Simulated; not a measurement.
Program: an electronic-structure code.

Input file:

```yaml
crystal:
  periodic: [false, false, false]
  atoms:
    - { symbol: B, position_ang: [0.109659, -0.549015, -0.146868] }
    - { symbol: H, position_ang: [-0.100695, -0.910974, 0.969437] }
    - { symbol: Cl, position_ang: [1.6808, -0.857685, -0.832201] }
    - { symbol: H, position_ang: [-0.705772, -3.0e-05, -0.821278] }
    - { symbol: P, position_ang: [0.790929, 2.976442, 1.410333] }
    - { symbol: H, position_ang: [1.762473, 1.998571, 1.082063] }
    - { symbol: H, position_ang: [0.268086, 3.045625, 0.095072] }
    - { symbol: H, position_ang: [0.259659, -0.449015, -0.146868] }
basis:
  gaussian: { orbitals: def2-SVP }
hamiltonian:
  xc: { name: BHLYP }
neb:
  order_check: false
  images: 5
  f_tol: 0.05
  max_iterations: 8
  final_atoms:
    - { symbol: B, position_ang: [0.529282, 0.79594595, -0.36017245] }
    - { symbol: H, position_ang: [-0.70545151, -0.97218121, 2.18802462] }
    - { symbol: Cl, position_ang: [1.57963414, -0.60265645, -0.29018527] }
    - { symbol: H, position_ang: [-0.52414423, 0.66825243, -0.9072056] }
    - { symbol: P, position_ang: [0.94856082, 2.40090261, 0.55243284] }
    - { symbol: H, position_ang: [2.33626523, 2.4901181, 0.31658647] }
    - { symbol: H, position_ang: [0.50605649, 3.33004644, -0.41323072] }
    - { symbol: H, position_ang: [-1.02950394, -0.37992787, 2.52264912] }
  initial_path: idpp
```

Command:

```bash
$ dft run input.yaml --threads 1 --pin off --max-ram 2048MiB --backend cpu --events-out ev --progress --plain --runs-dir out
```

Problem. What happens when this is run, and what is wrong with the input?

Solution. The last atom was typed 0.18 Å from the first. The program accepted the input, but its numbers aren't properties of this system. The run ended unconverged.

```
WARN: NEB end point (image 0): max|allowed force component| = 1.383e3 eV/Å (the criterion of neb.relax_end_points is 1.000e-2). That is over neb.f_tol: it is no minimum, so the barrier can be far off. Relax it first
NEB end point (image 6): max|allowed force component| = 1.873e-2 eV/Å (the criterion of neb.relax_end_points is 1.000e-2)
NEB iter   1: max|band force component| = 2.146e1 eV/Å  barrier→ = 0.0000 eV  barrier← = 203.9254 eV  Δτ_max = 0.2000 Å  (188 SCF iters)
NEB iter   2: max|band force component| = 2.194e0 eV/Å  barrier→ = 0.0000 eV  barrier← = 203.9254 eV  Δτ_max = 0.2000 Å  (152 SCF iters)
NEB iter   3: max|band force component| = 2.947e0 eV/Å  barrier→ = 0.0000 eV  barrier← = 203.9254 eV  Δτ_max = 0.2000 Å  (152 SCF iters)
NEB iter   4: max|band force component| = 1.923e0 eV/Å  barrier→ = 0.0000 eV  barrier← = 203.9254 eV  Δτ_max = 0.2000 Å  (151 SCF iters)
NEB iter   5: max|band force component| = 2.085e0 eV/Å  barrier→ = 0.0000 eV  barrier← = 203.9254 eV  Δτ_max = 0.1000 Å  (151 SCF iters)
NEB iter   6: max|band force component| = 1.977e0 eV/Å  barrier→ = 0.0000 eV  barrier← = 203.9254 eV  Δτ_max = 0.0993 Å  (152 SCF iters)
NEB iter   7: max|band force component| = 1.844e0 eV/Å  barrier→ = 0.0000 eV  barrier← = 203.9254 eV  Δτ_max = 0.1995 Å  (153 SCF iters)
NEB iter   8: max|band force component| = 1.558e0 eV/Å  barrier→ = 0.0000 eV  barrier← = 203.9254 eV  Δτ_max = 0.2000 Å  (151 SCF iters)
Error: NEB band did not converge after 8 iterations: max|band force component| = 1.56e0 eV/Å (threshold 5.0e-2); raise `neb.max_iterations` in a new run, which can start from the last band evaluated (`neb.initial_path`, with `crystal.atoms` and `neb.final_atoms` set to its first and last images), …
```

Cost: the BHLYP/def2-SVP path search behind this (8 atoms in its input) lasted 78 s of wall time on one thread of Arm Neoverse V2, with a peak memory of 0.16 GiB. The host was shared, so the time is rough. The program was a development build.
